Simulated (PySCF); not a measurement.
# CH2F (SMILES [CH2]F): UCCSD(T)/STO-6G

Aim: the energy change on altering one bond length of CH2F at UCCSD(T)/STO-6G, from 2 runs. The job is set up through a Python script.

The calculation is run with PySCF 2.14.0.

9 further runs of the same task are left out: 9 set aside as unsound or not needed.

**1. The structure to begin with**

CH2F: 4 atoms, total charge 0, spin state doublet. SMILES: `[CH2]F`. The shape is that of a PBE0-D4/def2-TZVP optimisation.

Bond lengths: C1–F2 1.331 Å, C1–H3 1.082 Å, C1–H4 1.082 Å. Angles: F2–C1–H3 115.1°, F2–C1–H4 115.1°, H3–C1–H4 124.6°.

**2. The energy at UCCSD(T)/STO-6G**

File start.xyz:

```xyz
4
CH2F
C     -0.030100    -0.057600    -0.131100
F      0.950000     0.694000     0.364600
H     -0.946900     0.472300    -0.352500
H      0.027000    -1.108700     0.119000
```

File calc.py:

```python
# [CH2]F
from pyscf import gto, scf, cc

mol = gto.Mole()
mol.atom = 'start.xyz'
mol.spin = 1
mol.charge = 0
mol.max_memory = 1860
mol.verbose = 3
mol.basis = 'sto-6g'
mol.build()

mf = scf.UHF(mol)
mf.conv_tol = 1e-10
mf.kernel()
if not mf.converged:
    mf = mf.newton().run(mf.mo_coeff, mf.mo_occ)

mycc = cc.CCSD(mf, frozen=2)
mycc.kernel()
e_t = mycc.ccsd_t()
e_final = mycc.e_tot + e_t
print('E(%s) = %.9f' % ('CCSD(T)', e_final))
```

Command:

```
$ OMP_NUM_THREADS=1 python calc.py
```

The log of the run:

```text
converged SCF energy = -137.836717572381  <S^2> = 0.76125548  2S+1 = 2.011224
E(UCCSD) = -137.9142897199883  E_corr = -0.07757214760781601
UCCSD(T) correction = -0.00145979642968289
E(CCSD(T)) = -137.915749516
```

Run time: 1 s. Hardware: 1 thread of AMD EPYC 7B13 (Zen 3), shared host; peak memory 0.1 GiB.

**3. The distorted shape, same level**

File mol.xyz:

```xyz
4

C     -0.058648     0.467922    -0.256143
F      0.921452     1.219522     0.239557
H     -0.975448     0.997822    -0.477543
H      0.027000    -1.108700     0.119000
```

File input.py:

```python
from pyscf import gto, scf, cc

molecule = gto.M(
    atom='mol.xyz',
    basis='sto-6g',
    charge=0,
    verbose=4,
    spin=1,
    max_memory=1860,
)

mf = scf.UHF(molecule)
mf.conv_tol = 1e-10
mf.kernel()
if not mf.converged:
    mf = mf.newton().run(mf.mo_coeff, mf.mo_occ)

mycc = cc.CCSD(mf, frozen=2)
mycc.kernel()
e_t = mycc.ccsd_t()
e_final = mycc.e_tot + e_t
print('E(%s) = %.9f' % ('CCSD(T)', e_final))
```

Command:

```
$ OMP_NUM_THREADS=1 python input.py
```

The log of the run:

```text
PySCF version 2.14.0

[INPUT] num. atoms = 4
[INPUT] num. electrons = 17
[INPUT] charge = 0
[INPUT] spin (= nelec alpha-beta = 2S) = 1
[INPUT] symmetry False subgroup None
[INPUT] Mole.unit = angstrom
[INPUT] Symbol           X                Y                Z      unit          X                Y                Z       unit  Magmom
[INPUT]  1 C     -0.058648000000   0.467922000000  -0.256143000000 AA   -0.110828657753   0.884244427659  -0.484040118724 Bohr   0.0
[INPUT]  2 F      0.921452000000   1.219522000000   0.239557000000 AA    1.741291916933   2.304562582882   0.452697121222 Bohr   0.0
[INPUT]  3 H     -0.975448000000   0.997822000000  -0.477543000000 AA   -1.843329568755   1.885610301066  -0.902425482703 Bohr   0.0
[INPUT]  4 H      0.027000000000  -1.108700000000   0.119000000000 AA    0.051022605363  -2.095139354305   0.224877408823 Bohr   0.0

nuclear repulsion = 30.8243365537921
number of shells = 8
number of NR pGTOs = 72
number of NR cGTOs = 12
basis = sto-6g
ecp = {}

[... 98 lines left out ...]
SCF not converged.
SCF energy = -137.718998182363 after 50 cycles  <S^2> = 0.75968938  2S+1 = 2.009666
[... 47 lines left out ...]
converged SCF energy = -137.729218910007  <S^2> = 1.0503673  2S+1 = 2.280673
[... 12 lines left out ...]
Init t2, MP2 energy = -0.0579628518733089
[... 22 lines left out ...]
UCCSD converged
[... 2 lines left out ...]
E(CCSD(T)) = -137.833341124
```

Wall time 2.2 s (1 thread of AMD EPYC 7B13 (Zen 3), shared host); peak memory 0.12 GiB.

**4. Outcome**

Level: UCCSD(T)/STO-6G, 2 core orbitals frozen.

| quantity | value |
| --- | --- |
| first shape: total energy | -137.91575 Eh |
| first shape: dipole moment (Hartree–Fock density) | 0.99 D |
| first shape: HOMO energy (Hartree–Fock orbitals) (highest over α and β) | -8.67 eV |
| first shape: LUMO energy (Hartree–Fock orbitals) (lowest over α and β) | 8.52 eV |
| first shape: correlation energy (2 core orbitals frozen) | -79.0 mEh |
| first shape: (T) correction | -1.46 mEh |
| first shape: ⟨S²⟩ of the reference determinant | 0.761 |
| first shape: T1 diagnostic | 0.016 |
| distorted shape: total energy | -137.83334 Eh |
| distorted shape: dipole moment (Hartree–Fock density) | 0.91 D |
| distorted shape: HOMO energy (Hartree–Fock orbitals) (highest over α and β) | -8.61 eV |
| distorted shape: LUMO energy (Hartree–Fock orbitals) (lowest over α and β) | 8.43 eV |
| distorted shape: correlation energy (2 core orbitals frozen) | -104.1 mEh |
| distorted shape: (T) correction | -2.65 mEh |
| distorted shape: ⟨S²⟩ of the reference determinant | 1.050 |
| distorted shape: T1 diagnostic | 0.050 |
| energy change with the C1–H4 bond stretched from 1.082 to 1.623 Å | 2.242 eV |

**Reading.** With the C1–H4 bond stretched from 1.082 to 1.623 Å the energy rises by 2.24 eV (216 kJ/mol). The first shape isn't relaxed at this level, so the change isn't measured from a minimum. The minimal basis adds a large error of its own. The triples (first shape) make up 1.8 % of the correlation energy. ⟨S²⟩ (distorted shape) is 1.05 where a pure doublet has 0.75: the reference is spin-contaminated. The T1 diagnostic (distorted shape) of 0.050 is above the customary mark for such species, so a single reference may not serve. The triples (distorted shape) make up 2.5 % of the correlation energy.
